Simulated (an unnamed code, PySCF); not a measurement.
Species: difluoro(dimethoxy)silane, C2H6F2O2Si (charge 0, singlet). SMILES: CO[Si](F)(OC)F
Structure (B3LYP-D3(BJ)/def2-TZVP (unnamed code) minimum search):
```xyz
13

Si     0.0752    -0.4662     0.0514
F     -0.2053    -1.5777    -1.0400
F      0.6495    -1.1772     1.3436
O      1.1631     0.5299    -0.6025
C      1.7568     1.6485     0.0505
O     -1.2901     0.2576     0.5157
C     -2.1792     0.9710    -0.3391
H      0.9964     2.3024     0.4848
H      2.3211     2.2058    -0.6952
H      2.4356     1.3178     0.8390
H     -2.6942     0.2863    -1.0158
H     -2.9139     1.4703     0.2901
H     -1.6451     1.7208    -0.9281
```
Charge 0, spin multiplicity 1.


Wanted: enthalpy of formation at 298 K (from the atomisation energy, B3LYP-D3(BJ)/def2-TZVP harmonic zero-point and thermal terms from the unnamed code, and the atoms' enthalpies of formation in the G2/97 table, which holds older values for B and Si; no spin-orbit terms, and no core term in the frozen-core levels), in kcal/mol. Correlated levels leave the core frozen unless marked. UHF or UKS for open shells. Spin-orbit coupling is left out. Non-relativistic. The coupled-cluster limit lacks core correlation, which all-electron functionals hold. Basis-set limits of correlation are two-point, X^-3; Hartree-Fock from the larger set. [CCSD(T)-MP2]/basis is that difference in the basis named.

```json
[
 {"level": "HF/6-31G*", "program": "unnamed code", "enthalpy of formation at 298 K (kcal/mol)": "29.7"},
 {"level": "HF-D3(BJ)/def2-TZVPD", "program": "PySCF + dftd3", "enthalpy of formation at 298 K (kcal/mol)": "-31.3"},
 {"level": "BLYP-D4/def2-TZVPD", "program": "unnamed code + dftd4", "enthalpy of formation at 298 K (kcal/mol)": "-327.0"},
 {"level": "BLYP/def2-TZVPD", "program": "unnamed code", "enthalpy of formation at 298 K (kcal/mol)": "-312.8"},
 {"level": "B3LYP-D3(BJ)/def2-TZVPD", "program": "unnamed code + dftd3", "enthalpy of formation at 298 K (kcal/mol)": "-325.7"},
 {"level": "BHLYP-D4/def2-TZVPD", "program": "unnamed code + dftd4", "enthalpy of formation at 298 K (kcal/mol)": "-285.2"},
 {"level": "B2GP-PLYP-D3(BJ)/def2-TZVPD", "program": "unnamed code + dftd3", "enthalpy of formation at 298 K (kcal/mol)": "-319.2"},
 {"level": "RPA@PBE/cc-pV(Q+d)Z", "program": "unnamed code", "enthalpy of formation at 298 K (kcal/mol)": "-257.4"},
 {"level": "SCS-MP2/aug-cc-pV(D+d)Z", "program": "unnamed code", "enthalpy of formation at 298 K (kcal/mol)": "-259.6"},
 {"level": "RI-MP2/CBS(cc-pV(T+d)Z,cc-pV(Q+d)Z)+[CCSD(T)-MP2]/cc-pV(T+d)Z", "program": "unnamed code", "enthalpy of formation at 298 K (kcal/mol)": "-338.9"}
]
```
